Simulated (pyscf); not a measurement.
9 silicon, germanium or tin steps of one kind (four-centre exchange, radical): barrier in eV, from the separated reactants or the lowest minimum found. Optimised with ωB97X-D3(BJ)/def2-SVP in PySCF. Functionals in def2-TZVP; the last column is ωB97M-D3(BJ)/def2-TZVP. Rows were drawn at random from the steps of this kind and element class whose saddle was verified and whose references are stable.

```tsv
step	PBE	PBE0-D3(BJ)	B3LYP-D3(BJ)	ωB97M-D3(BJ)
`[Cl][GeH][Cl]` [doublet] + `[ClH]` -> `[Cl][Ge]([Cl])[Cl]` [doublet] + `[H][H]`	0.88	1.10	1.10	1.35
`[SiH3]` [doublet] + `[NH3]` → `[NH2][SiH2]` [doublet] + `[H][H]`	…	1.62	1.74	1.79
`[NH3]` + `[NH2][SiH][NH2]` [doublet] → `[NH2][Si]([NH2])[NH2]` [doublet] + `[H][H]`	1.28	1.32	1.49	1.48
`[F][GeH2]` [doublet] + `[FH]` -> `[F][GeH][F]` [doublet] + `[H][H]`	0.80	1.05	1.05	1.15
`[SH2]` + `[SiH3]` [doublet] → `[SiH2][SH]` [doublet] + `[H][H]`	1.12	1.29	1.42	1.53
`[SiH3]` [doublet] + `[FH]` → `[F][SiH2]` [doublet] + `[H][H]`	0.90	1.13	1.17	1.20
`[GeH3]` [doublet] + `[ClH]` -> `[Cl][GeH2]` [doublet] + `[H][H]`	1.00	1.20	1.22	1.43
`[FH]` + `[F][SiH2]` [doublet] -> `[F][SiH][F]` [doublet] + `[H][H]`	…	0.92	0.98	0.99
`[GeH3]` [doublet] + `[FH]` -> `[F][GeH2]` [doublet] + `[H][H]`	0.97	1.22	1.21	1.32
```

Problem. Fill in the missing entries.

Solution. 
- `[SiH3]` [doublet] + `[NH3]` → `[NH2][SiH2]` [doublet] + `[H][H]`, PBE: 1.50
- `[FH]` + `[F][SiH2]` [doublet] -> `[F][SiH][F]` [doublet] + `[H][H]`, PBE: 0.72

Differences from the last column (eV): PBE: mean -0.34, median -0.35, mean size 0.34, lower in 9 of 9; PBE0-D3(BJ): mean -0.15, median -0.16, mean size 0.15, lower in 9 of 9; B3LYP-D3(BJ): mean -0.09, median -0.11, mean size 0.10, lower in 8 of 9. PBE is closest for row 3 (0.20 eV apart) and farthest for row 1 (0.47 eV). PBE, r²SCAN and M06-2X carry no added dispersion term. The last column is a level with limits of its own. Each barrier is that of the saddle found. Elements up to Kr have no core potential and no relativistic terms here.
